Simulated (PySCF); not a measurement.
Species: C₃H₇S (charge -1).
SMILES with atom numbers: `[CH3:1][CH:2]([CH3:3])[S-:4]` (hydrogens: H5, H6, H7 on C1; H8 on C2; H9, H10, H11 on C3)

The same species was optimised twice, with GFN2-xTB and with PBE0-D3(BJ)/def2-SVP (PySCF), and the same property calculations (PySCF, gas phase) were run on both structures.

```json
{"coordinate": "C1–H6 (Å)", "GFN2-xTB": "1.096", "PBE0-D3(BJ)/def2-SVP": "1.112", "change": "+0.016"}
{"coordinate": "C3–H10 (Å)", "GFN2-xTB": "1.096", "PBE0-D3(BJ)/def2-SVP": "1.112", "change": "+0.016"}
{"coordinate": "C1–H5 (Å)", "GFN2-xTB": "1.090", "PBE0-D3(BJ)/def2-SVP": "1.104", "change": "+0.014"}
{"coordinate": "C3–H9 (Å)", "GFN2-xTB": "1.090", "PBE0-D3(BJ)/def2-SVP": "1.104", "change": "+0.014"}
{"coordinate": "C3–H11 (Å)", "GFN2-xTB": "1.089", "PBE0-D3(BJ)/def2-SVP": "1.101", "change": "+0.012"}
{"coordinate": "C1–H7 (Å)", "GFN2-xTB": "1.089", "PBE0-D3(BJ)/def2-SVP": "1.101", "change": "+0.012"}
{"coordinate": "C2–H8 (Å)", "GFN2-xTB": "1.104", "PBE0-D3(BJ)/def2-SVP": "1.113", "change": "+0.009"}
{"coordinate": "C2–S4 (Å)", "GFN2-xTB": "1.812", "PBE0-D3(BJ)/def2-SVP": "1.816", "change": "+0.004"}
{"coordinate": "C1–C2 (Å)", "GFN2-xTB": "1.528", "PBE0-D3(BJ)/def2-SVP": "1.528", "change": "0.000"}
{"coordinate": "C2–C3 (Å)", "GFN2-xTB": "1.528", "PBE0-D3(BJ)/def2-SVP": "1.528", "change": "0.000"}
{"coordinate": "S4–C2–H8 (°)", "GFN2-xTB": "107.8", "PBE0-D3(BJ)/def2-SVP": "110.0", "change": "+2.2"}
{"coordinate": "C2–C1–H6 (°)", "GFN2-xTB": "111.4", "PBE0-D3(BJ)/def2-SVP": "113.3", "change": "+1.9"}
{"coordinate": "C2–C3–H10 (°)", "GFN2-xTB": "111.5", "PBE0-D3(BJ)/def2-SVP": "113.3", "change": "+1.8"}
{"coordinate": "C3–C2–H8 (°)", "GFN2-xTB": "108.5", "PBE0-D3(BJ)/def2-SVP": "106.8", "change": "-1.7"}
{"coordinate": "C1–C2–H8 (°)", "GFN2-xTB": "108.5", "PBE0-D3(BJ)/def2-SVP": "106.8", "change": "-1.7"}
{"coordinate": "H9–C3–H11 (°)", "GFN2-xTB": "108.1", "PBE0-D3(BJ)/def2-SVP": "106.8", "change": "-1.3"}
{"coordinate": "H5–C1–H7 (°)", "GFN2-xTB": "108.1", "PBE0-D3(BJ)/def2-SVP": "106.8", "change": "-1.3"}
{"coordinate": "C1–C2–S4 (°)", "GFN2-xTB": "110.8", "PBE0-D3(BJ)/def2-SVP": "111.5", "change": "+0.7"}
```

Rotational constants: A = 8235, B = 4612, C = 3254 MHz (GFN2-xTB) against A = 8218, B = 4561, C = 3224 MHz (PBE0-D3(BJ)/def2-SVP). Point groups within 0.08 Å: Cs and Cs. Atoms that the bonding makes alike are paired by their places after alignment.

On the GFN2-xTB structure: HOMO (eV) 0.59 [PBE0/pcSseg-1]; LUMO (eV) 5.74 [PBE0/pcSseg-1]; GIAO shielding of C1/C3 (mean) (ppm) 149.9 [PBE0/pcSseg-1]; GIAO shielding of C2 (ppm) 146.8 [PBE0/pcSseg-1]; GIAO shielding of S4 (ppm) 539.4 [PBE0/pcSseg-1].

What do these properties become on the PBE0-D3(BJ)/def2-SVP structure?

| property | level | on GFN2-xTB | on PBE0-D3(BJ)/def2-SVP | change |
| --- | --- | --- | --- | --- |
| HOMO (eV) | PBE0/pcSseg-1 | 0.59 | 0.52 | -0.07 |
| LUMO (eV) | PBE0/pcSseg-1 | 5.74 | 5.70 | -0.04 |
| energy, GFN2-xTB geometry as zero (kcal/mol) | PBE0/pcSseg-1 | 0.0 | -0.4 | -0.4 |
| GIAO shielding of C1/C3 (mean) (ppm) | PBE0/pcSseg-1 | 149.9 | 147.1 | -2.8 |
| GIAO shielding of C2 (ppm) | PBE0/pcSseg-1 | 146.8 | 144.9 | -1.9 |
| GIAO shielding of S4 (ppm) | PBE0/pcSseg-1 | 539.4 | 537.2 | -2.2 |

The heavy atoms differ by 0.008 Å rms after alignment (one structure mirrored). Among all bonds C1–H6 and C3–H10 change most and about equally (+0.016 Å). Changes are differences of the printed values. Neither structure is proved a minimum here. Isolated species at its PBE0-D3(BJ)/def2-SVP geometry, gas phase.

Wall-clock times with 11 atoms in the input: PBE0/pcSseg-1 NMR shielding (2 runs), 8 to 14 s each; PBE0-D3(BJ)/def2-SVP geometry optimisation, 17 s. They ran on one thread of Intel Xeon Platinum 8175M (where recorded). This isn't a like-for-like benchmark. Some hosts were shared with other jobs.
